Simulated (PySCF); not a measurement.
Start geometry of `N#Cc1ccc(C=O)cc1` (4-cyanobenzaldehyde radical anion) [SMILES of the parent framework; charge -1 and doublet state] from GFN2-xTB (Å):
```
atom  x, y, z in Å
N1     4.1062   -0.0009    0.6367
C2     2.9573    0.0106    0.4590
C3     1.5903    0.0135    0.2471
C4     0.8723    1.2274    0.0727
C5    -0.4706    1.2169   -0.1394
C6    -1.2104    0.0016   -0.1928
C7    -2.6079   -0.0081   -0.4123
O8    -3.3539    0.9733   -0.5829
C9    -0.4812   -1.2064   -0.0147
C10    0.8629   -1.2049    0.1966
H11    1.4206    2.1621    0.1103
H12   -1.0179    2.1398   -0.2726
H13   -3.0598   -1.0306   -0.4296
H14   -1.0238   -2.1447   -0.0519
H15    1.4072   -2.1336    0.3300
```

Task: What comes out of this run: PySCF 2.14.0, PBE0-D3(BJ)/def2-SVP geometry optimisation, gas phase?

Result: 
```
atom  x, y, z in Å
N1     4.1541    0.0138    0.6563
C2     2.9967    0.0115    0.4755
C3     1.6044    0.0064    0.2569
C4     0.8768    1.2251    0.0764
C5    -0.4767    1.2184   -0.1412
C6    -1.2223   -0.0030   -0.1979
C7    -2.6328    0.0057   -0.4307
O8    -3.3486    1.0013   -0.6062
C9    -0.4897   -1.2146   -0.0138
C10    0.8657   -1.2180    0.2040
H11    1.4234    2.1719    0.1150
H12   -1.0337    2.1487   -0.2795
H13   -3.0921   -1.0241   -0.4477
H14   -1.0345   -2.1650   -0.0507
H15    1.4005   -2.1621    0.3398
```

The energy falls by 0.055 eV over 8 energy and gradient evaluations, the largest force component goes from 0.0217 to 1.5e-04 Eh/bohr, and the atoms move by 0.026 Å rms after alignment. The bond that changes most is C2–C3 (ends: carbon bonded to C and N; carbon bonded to 3 C), which lengthens by 0.026 Å. Bonds longer at the end by more than 0.005 Å: 14 of 15; shorter: 1. Rotational constants go from 5071, 713.1, 625.2 to 4994, 701.2, 614.9 MHz. The orientation of the end geometry is arbitrary; only internal coordinates are fixed.

The run used 165 basis functions and 71 SCF cycles in all. Time: 1.7 min wall. Hardware: an x86-64 server with one thread, on a shared host.

Not checked by PBE0-D3(BJ)/def2-SVP frequencies. ⟨S²⟩ = 0.763 (exact for a doublet: 0.75). Whether the extra electron is bound in the gas phase wasn't checked; a finite basis holds it in any case. The geometry's basis has no diffuse functions, a weakness for an anion.

One conformer stands for the species.
